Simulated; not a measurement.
CHCl3, charge -1, doublet, at the geometry of the source list (a state made from the parent by changing its charge; the spin is typed, not shown lowest) (a gas-phase anion, which may not be bound at this level); MP2/6-311G** run with an electronic-structure code.

Here is a job for the program.
Input:
```yaml
crystal:
  periodic: [false, false, false]
  atoms:
    - {symbol: Cl, position_ang: [-0.80000000, 1.48110000, -0.43510000]}
    - {symbol: C, position_ang: [0.00290000, 0.00110000, 0.11580000]}
    - {symbol: Cl, position_ang: [-0.90250000, -1.42970000, -0.40560000]}
    - {symbol: Cl, position_ang: [1.66890000, -0.06370000, -0.48340000]}
    - {symbol: H, position_ang: [0.03060000, 0.01120000, 1.20840000]}
basis:
  gaussian:
    orbitals: 6-311G__.json
total_charge: -1
magnetization: {spin_polarized: true, initial_magnetization: 1}
correlation: {method: mp2}
```
The basis file holds 6-311G** in the JSON format of the Basis Set Exchange.

It wrote (shortened):

```
Functional definition: HF
830 factors; integrals over basis functions are off by at most 1.2e-3 eV
mean field evaluation 1: about -38552.5889 eV, gradient 2.1e1 eV
mean field evaluation 2: about -38552.6104 eV, gradient 2.1e1 eV
mean field evaluation 4: about -38555.2072 eV, gradient 2.0e0 eV
mean field evaluation 8: about -38555.3282 eV, gradient 1.2e-1 eV
mean field evaluation 16: about -38554.6283 eV, gradient 6.0e0 eV
mean field evaluation 32: about -38555.3134 eV, gradient 6.6e-1 eV
mean field -38555.32874383 eV, -1416.8821975955 hartree, gradient 2.5e-6 eV, S^2 0.763679; 4 other end points of the search recorded, 0 dependent functions left out
16 core orbitals not correlated
reference -38555.32874383 eV, -1416.8821975955 hartree; 14, 13 occupied and 75, 76 virtual orbitals, 830 factors
second order -15.94855105 eV of doubles, -0.00000000 eV of singles
Total energy: -38571.27729489 eV, -1417.4682960363 hartree
```
